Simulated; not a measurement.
System: aluminum atom, Al, net charge 0, doublet state.

Basis-set convergence of Hartree-Fock and CCSD correlation energies (hartree) with the program. Correlated levels leave the core frozen unless marked. UHF or UKS for open shells. No spin-orbit coupling. No relativistic terms.

```csv
basis,functions,E(HF),"E(corr, CCSD)"
def2-SVP,18,-241.78934,-0.04355
def2-TZVPP,42,-241.87439,-0.05076
def2-QZVPP,70,-241.88067,-0.05226
```

Extrapolating the two largest sets (X = 3 and 4) as X^-3: E(corr) = (64·(-0.05226) - 27·(-0.05076))/37 = -0.0534 Eh, an estimate of the basis-set limit. The largest set recovers 97.9 % of it, the smallest 81.6 %.
